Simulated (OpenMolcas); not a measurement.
# BOF (fluoro(oxo)borane), step by step, part 2 of 2

OpenMolcas 26.06. Earlier steps stand in the parts before.

## (5) A single-point energy at SC-NEVPT2(6,6)/STO-3G (run 4)

geom.xyz

```xyz
3

O      1.494945    -0.859297     0.729748
B      0.532145    -0.305797     0.259748
F     -1.003400     0.576800    -0.489800
```

step4.inp

```
* BFO NEVPT2

&GATEWAY
  BasLib=$CurrDir
  Coord=geom.xyz
  Basis=STO-3G
  Group=NoSym

&SEWARD

&RASSCF
  FileOrb=$CurrDir/step2.RasOrb
  Spin=1
  Nactel=6 0 0
  Inactive=8
  Ras2=6
  OrbListing=Nothing

&CASPT2
  SC-NEVPT2
  Frozen=3
```

The basis set STO-3G is read from a file made from the Basis Set Exchange's data (not shown).

The run is started by

```console
$ export MOLCAS_MEM=1860
$ pymolcas step4.inp > step4.log
```

What it wrote, cut to the lines that bear on the results:

```text
--- Start Module: gateway ---
[...]
--- Stop Module: gateway /rc=_RC_ALL_IS_WELL_ ---
[...]
      Basis functions           15
[...]
--- Start Module: rasscf ---
[...]
      Number of active orbitals                  6
[...]
      Spin quantum number                      0.0
[...]
      Active orbitals                            6
[...]
      Number of CSFs                           175
[...]
      Number of root(s) required                 1
[...]
      Convergence after  4 iterations
[...]
      printout of CI-coefficients larger than  0.05 for root  1
      energy=    -196.317808
      conf/sym  111111     Coeff  Weight
             1  222000  -0.91095 0.82983
            11  220200   0.30561 0.09340
            18  2udud0   0.07554 0.00571
            26  u2du0d  -0.07554 0.00571
            31  202020   0.12136 0.01473
            39  ud20ud  -0.10754 0.01157
[...]
      Natural orbitals and occupation numbers for root  1
      sym 1:   1.928357   1.928357   1.785924   0.213762   0.071800   0.071800
      ************************************************************************************************************************
      *                                                    Final results                                                     *
[...]
::    RASSCF root number  1 Total energy:   -196.31780774
[...]
      Total electronic charge=   22.000000
      Total            charge=   -0.000000
[...]
      Dipole Moment (debye):
      Origin of the operator (angstrom)=    0.2327   -0.1337    0.1136
                   X= -5.5891E-01               Y=  3.2136E-01               Z= -2.7285E-01           Total=  7.0007E-01
      Quadrupole Moment (debye*angstrom):
[...]
--- Stop Module: rasscf /rc=_RC_ALL_IS_WELL_ ---
--- Start Module: caspt2 ---
[...]
 ###    WARNING: User changed nr of frozen orbitals.                         ###
 ###############################################################################
[...]
      E2 (Variational):          -0.0363149907
[...]
      E2 (Variational):          -0.0360147438
      Total energy:            -196.3538224821
[...]
      Reference weight:           0.98550
[...]
::    SC-NEVPT2 Root  1     Total energy:   -196.35382248
[...]
--- Stop Module: caspt2 /rc=_RC_ALL_IS_WELL_ ---
[...]
```

Run time: 1.5 s. Hardware: 1 thread of Arm Neoverse V2, shared host; peak memory 0.37 GiB.

## (6) Summary of results

This closing draws on all 2 parts.

| quantity | value |
| --- | --- |
| run 1, UHF/STO-3G: total energy | -196.19040 Eh |
| run 1, UHF/STO-3G: dipole moment | 1.36 D |
| run 1, UHF/STO-3G: HOMO energy | -10.76 eV |
| run 1, UHF/STO-3G: LUMO energy | 6.68 eV |
| run 1, UHF/STO-3G: HOMO–LUMO gap | 17.44 eV |
| run 1, UHF/STO-3G: ⟨S²⟩ | 0.753 |
| run 2, CASSCF(6,6)/STO-3G: total energy | -196.31781 Eh |
| run 2, CASSCF(6,6)/STO-3G: dipole moment (CASSCF density) | 0.70 D |
| run 4, SC-NEVPT2(6,6)/STO-3G: total energy | -196.35382 Eh |
| run 4, SC-NEVPT2(6,6)/STO-3G: dipole moment (CASSCF density) | 0.70 D |
| run 3, CASPT2(6,6)/STO-3G | no result (crashed) |

What this shows: ⟨S²⟩ (run 1, UHF/STO-3G) is 0.75 where a pure singlet has 0.00: the reference is spin-contaminated. Mulliken charges (run 2, CASSCF(6,6)/STO-3G) run from -0.20 on O1 to +0.23 on B2. Mulliken charges (run 4, SC-NEVPT2(6,6)/STO-3G) of the CASSCF density run from -0.20 on O1 to +0.23 on B2; they depend strongly on the basis. 1 of the 4 runs did not end normally.
